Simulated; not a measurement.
in.yaml

```yaml
crystal:
  periodic: [false, false, false]
  atoms:
    - {symbol: B, position_ang: [0.000000, 0.000000, -1.407767]}
    - {symbol: N, position_ang: [0.000000, 0.000000, -0.133267]}
    - {symbol: Si, position_ang: [0.000000, 0.000000, 1.541033]}
basis:
  gaussian: {orbitals: cc-pVDZ, fitting: {mean_field: def2-universal-jkfit}}
total_charge: 1
magnetization: {spin_polarized: true, initial_magnetization: 1}
correlation: {method: ccsd_t, electrons: all, diis_vectors: 1}
accuracy: high
charge: 1
output: {forces: true}
```

```sh
$ dft run in.yaml --threads 1 --pin off --events-out ev --progress --plain --max-ram 2393MiB
```

Q: One thing in this input was set wrong on purpose, beside settings that are merely unusual. What is the gravest fault, and what does the program do?

A: Unknown input key. How the run ends: refused.
```
Error: YAML parse error: error: line 13 column 1: unknown field `charge`, expected one of crystal, accuracy, basis, kpoints, hamiltonian, magnetization, projection, total_charge, correlation, batch, efield, external_charges, scf, relax, neb, saddle, md, ramp, phonons, dielectric, real_time, elastic, magnetic_configurations, gw, evaluate, workflow, output, checkpoint, execution
  --> <input>:13:1
   |
11 | correlation: {method: ccsd_t, electrons: all, diis_vectors: 1}
12 | accuracy: high
13 | charge: 1
   | ^ unknown field `charge`, expected one of crystal, accuracy, basis, kpoints, hamiltonian, magnetization, projection, total_charge, correlation, batch, efield, external_charges, scf, relax, neb, saddle, md, ramp, phonons, dielectric, real_time, elastic, magnetic_configurations, gw, evaluate, workflow, output, checkpoint, execution
14 | output: {forces: true}
   |
```

Run time: the CCSD(T)/cc-pVDZ run behind this (3 atoms in its input) lasted 0.03 s of wall time on one thread of Intel Xeon Platinum 8259CL. The host was shared, and the program was a development build.
